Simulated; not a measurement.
# One shape, several levels: quartet BSiH4

We compute a comparison of 6 runs (U-r2SCAN0/STO-3G, UPBE/STO-3G, RPA@PBE/STO-3G, UCCSD/STO-3G, UCCSD(T)/STO-3G, FCI/STO-3G) of quartet BSiH4. 

Program for the calculation: unnamed code.

54 further runs of the same task are left out: 1 that didn't finish, 53 set aside as unsound or not needed.

### 1 The system as given

BSiH4: 6 atoms, total charge 0, spin state quartet. As SMILES of the parent species, `[BH][SiH3]`. Geometry: relaxed at GFN2-xTB. That shape belongs to the parent species and isn't relaxed for this state.

Bond lengths: B1–Si2 1.908 Å, B1–H3 1.158 Å, Si2–H4 1.483 Å, Si2–H5 1.476 Å, Si2–H6 1.476 Å. Angles: B1–Si2–H4 119.8°, B1–Si2–H5 111.1°, B1–Si2–H6 111.7°, Si2–B1–H3 148.3°, H4–Si2–H5 103.5°, H4–Si2–H6 103.4°, H5–Si2–H6 106.3°.

### 2 A single-point energy at U-r2SCAN0/STO-3G (run 1)

File run.yaml:

```yaml
crystal:
  periodic: [false, false, false]
  atoms:
    - {symbol: B, position_ang: [0.938510, -0.830080, 0.651420]}
    - {symbol: Si, position_ang: [-0.268720, 0.378400, -0.198310]}
    - {symbol: H, position_ang: [1.206890, -1.921260, 0.929580]}
    - {symbol: H, position_ang: [-1.511470, -0.138420, -0.820190]}
    - {symbol: H, position_ang: [0.392690, 1.102720, -1.300860]}
    - {symbol: H, position_ang: [-0.757900, 1.408630, 0.738360]}
basis:
  gaussian:
    orbitals: STO-3G
magnetization:
  spin_polarized: true
  initial_magnetization: 3
hamiltonian:
  xc: {name: r2SCAN0}
accuracy: high
```

The run is started by

```sh
dft run run.yaml --threads 1 --pin off --max-ram 2610MiB --events-out events.jsonl --progress --plain --runs-dir runs
```

The log of the run:

```text
Warning: RAYON_NUM_THREADS=1 ignored (pool sized by the plan → 1); use --threads N
Functional definition: r2SCAN0
  name "r2SCAN0"
  parameter a = 0.25
  parameter k0 = 0.174
  parameter k1 = 0.065
  parameter a1 = 4.9479
  exchange = (1 - a)*r2scan_x(k0 = k0, k1 = k1, a1 = a1) + a*exact_x
  correlation = r2scan_c
311 factors; integrals over basis functions are off by at most 2.2e-8 eV
mean field evaluation 1: about -8507.6985 eV, gradient 1.2e1 eV
mean field evaluation 2: about -8508.5643 eV, gradient 7.0e0 eV
mean field evaluation 4: about -8509.0694 eV, gradient 3.1e-1 eV
mean field evaluation 8: about -8509.0363 eV, gradient 1.4e-2 eV
mean field evaluation 16: about -8509.0363 eV, gradient 1.2e-5 eV
mean field -8509.03631363 eV, -312.7013168938 hartree, gradient 1.9e-8 eV, S^2 3.756760; 0 other end points of the search recorded, 0 dependent functions left out
reference -8509.03631437 eV, -312.7013169210 hartree; 13, 10 occupied and 5, 8 virtual orbitals, 311 factors
Total energy: -8509.03631437 eV, -312.7013169210 hartree
```

Wall time 6 s (1 thread of Intel Xeon Platinum 8259CL at 2.50GHz (Skylake/Cascade Lake), shared host); peak memory 0.24 GiB.

### 3 A single-point energy at UPBE/STO-3G (run 2)

File molecule.yaml:

```yaml
crystal:
  periodic: [false, false, false]
  atoms:
    - symbol: B
      position_ang: [0.938510, -0.830080, 0.651420]
    - symbol: Si
      position_ang: [-0.268720, 0.378400, -0.198310]
    - symbol: H
      position_ang: [1.206890, -1.921260, 0.929580]
    - symbol: H
      position_ang: [-1.511470, -0.138420, -0.820190]
    - symbol: H
      position_ang: [0.392690, 1.102720, -1.300860]
    - symbol: H
      position_ang: [-0.757900, 1.408630, 0.738360]
basis:
  gaussian: {orbitals: STO-3G}
magnetization: {spin_polarized: true, initial_magnetization: 3}
hamiltonian: {xc: {name: PBE}}
accuracy: high
```

The run is started by

```sh
dft run molecule.yaml --threads 1 --pin off --max-ram 2610MiB --events-out events.jsonl --progress --plain --runs-dir runs
```

The log of the run:

```text
Warning: RAYON_NUM_THREADS=1 ignored (pool sized by the plan → 1); use --threads N
Functional definition: PBE
  name "PBE"
  parameter kappa = 0.804
  parameter beta = 0.06672455060314922
  exchange = pbe_x(kappa = kappa, mu = beta*pi^2/3)
  correlation = pbe_c(beta = beta)
311 factors; integrals over basis functions are off by at most 2.2e-8 eV
mean field evaluation 1: about -8502.3412 eV, gradient 1.5e1 eV
mean field evaluation 2: about -8497.9995 eV, gradient 2.3e1 eV
mean field evaluation 4: about -8504.1398 eV, gradient 1.5e0 eV
mean field evaluation 8: about -8504.1270 eV, gradient 4.3e-2 eV
mean field evaluation 16: about -8504.1270 eV, gradient 5.3e-6 eV
mean field -8504.12704986 eV, -312.5209047781 hartree, gradient 7.7e-9 eV, S^2 3.754019; 2 other end points of the search recorded, 0 dependent functions left out
reference -8504.12705181 eV, -312.5209048498 hartree; 13, 10 occupied and 5, 8 virtual orbitals, 311 factors
Total energy: -8504.12705181 eV, -312.5209048498 hartree
```

It took 2.3 s on 1 thread of Intel Xeon Platinum 8259CL at 2.50GHz (Skylake/Cascade Lake), shared host; peak memory 0.15 GiB.

Runs 3 to 4 aren't shown in full; the table further down has their settings and results.

### 4 The energy at UCCSD(T)/STO-3G (run 5)

File job.yaml:

```yaml
basis:
  gaussian: {orbitals: STO-3G}
crystal:
  periodic: [false, false, false]
  atoms:
    - symbol: B
      position_ang: [0.938510, -0.830080, 0.651420]
    - symbol: Si
      position_ang: [-0.268720, 0.378400, -0.198310]
    - symbol: H
      position_ang: [1.206890, -1.921260, 0.929580]
    - symbol: H
      position_ang: [-1.511470, -0.138420, -0.820190]
    - symbol: H
      position_ang: [0.392690, 1.102720, -1.300860]
    - symbol: H
      position_ang: [-0.757900, 1.408630, 0.738360]
scf: {omitted_lower_state_checks: [cluster_reference, increment]}
correlation: {method: ccsd_t, frozen_orbitals: {B: 1, H: 0, Si: 5}}
magnetization: {spin_polarized: true, initial_magnetization: 3}
accuracy: high
```

The run is started by

```sh
dft run job.yaml --threads 1 --pin off --max-ram 2610MiB --events-out events.jsonl --progress --plain --runs-dir runs
```

The log of the run, shortened:

```text
Warning: RAYON_NUM_THREADS=1 ignored (pool sized by the plan → 1); use --threads N
Functional definition: HF
  name "HF"
[...]
311 factors; integrals over basis functions are off by at most 2.2e-8 eV
[...]
mean field -8489.59751801 eV, -311.9869543310 hartree, gradient 1.0e-7 eV, S^2 3.760854; 0 other end points of the search recorded, 0 dependent functions left out
6 core orbitals not correlated: weight in the atoms' cores, before any rotation towards them, 0.999 or more for the frozen orbitals, at most 0.000 for the correlated occupied ones
reference -8489.59751801 eV, -311.9869543310 hartree; 7, 4 occupied and 5, 8 virtual orbitals, 311 factors
second order -1.48926004 eV of doubles, -0.00000000 eV of singles
cycle   1  -1.98401814 eV  change   -4.9e-1 eV  update   6.4e-2
[...]
cycle  26  -2.32841254 eV  change   3.6e-10 eV  update  4.0e-10
perturbative correction -0.02569885 eV, -0.0009444152 hartree
Total energy: -8491.95162939 eV, -312.0734663287 hartree
Checks for a lower state left out: cluster_reference, increment
```

Run time: 0.5 s. Hardware: 1 thread of Intel Xeon Platinum 8259CL at 2.50GHz (Skylake/Cascade Lake), shared host.

### 5 A single-point energy at FCI/STO-3G (run 6)

Edit run.yaml of step 2 so:

```diff
@@ -10,9 +10,5 @@
 basis:
-  gaussian:
-    orbitals: STO-3G
-magnetization:
-  spin_polarized: true
-  initial_magnetization: 3
-hamiltonian:
-  xc: {name: r2SCAN0}
+  gaussian: {orbitals: STO-3G}
+magnetization: {spin_polarized: true, initial_magnetization: 3}
+correlation: {method: fci, frozen_orbitals: {B: 1, H: 0, Si: 5}}
 accuracy: high
```

The run is started by

```sh
dft run run.yaml --threads 1 --pin off --max-ram 2610MiB --events-out events.jsonl --progress --plain --runs-dir runs
```

The log of the run:

```text
Warning: RAYON_NUM_THREADS=1 ignored (pool sized by the plan → 1); use --threads N
[... 2 set-up lines as earlier in the session ...]
  exchange = exact_x
  correlation = 0
311 factors; integrals over basis functions are off by at most 2.2e-8 eV
mean field evaluation 1: about -8487.8079 eV, gradient 1.1e1 eV
mean field evaluation 2: about -8487.8247 eV, gradient 1.1e1 eV
mean field evaluation 4: about -8489.4950 eV, gradient 1.5e0 eV
mean field evaluation 8: about -8489.5990 eV, gradient 4.4e-3 eV
mean field -8489.59751801 eV, -311.9869543310 hartree, gradient 1.0e-7 eV, S^2 3.760854; 0 other end points of the search recorded, 0 dependent functions left out
mean field evaluation 16: about -8489.5202 eV, gradient 6.9e-1 eV
6 core orbitals not correlated: weight in the atoms' cores, before any rotation towards them, 0.999 or more for the frozen orbitals, at most 0.000 for the correlated occupied ones
reference -8489.52024397 eV, -311.9841145623 hartree; 7, 4 occupied and 5, 8 virtual orbitals, 311 factors
state -8491.96370354 eV, -312.0739100453 hartree
Total energy: -8491.96370354 eV, -312.0739100453 hartree
```

It took 3.6 s on 1 thread of Intel Xeon Platinum 8259CL at 2.50GHz (Skylake/Cascade Lake), shared host; peak memory 0.12 GiB.

### 6 Overview of the runs

```
run             level  frozen core orbitals  energy (Eh)   ⟨S²⟩  wall time
  1  U-r2SCAN0/STO-3G                     –  -312.701317  3.757        6 s
  2       UPBE/STO-3G                     –  -312.520905  3.754      2.3 s
  3    RPA@PBE/STO-3G                     6  -312.123715  3.754      3.6 s
  4      UCCSD/STO-3G                     6  -312.072522  3.761      0.3 s
  5   UCCSD(T)/STO-3G                     6  -312.073466  3.761      0.5 s
  6        FCI/STO-3G                     6  -312.073910      –      3.6 s
```

### 7 What came out

| quantity | value |
| --- | --- |
| run 6: total energy | -312.07391 Eh |
| run 6: correlation energy (6 core orbitals frozen) | -89.8 mEh |

In words: Against full CI in this basis: UCCSD +1.4 mEh; UCCSD(T) +0.4 mEh. Totals of different functionals can't be ranked against each other. In runs 1, 2, 3, 4, 5, 6 the basis is minimal, so the values are rough. All runs together took 16 s, the longest 6 s.
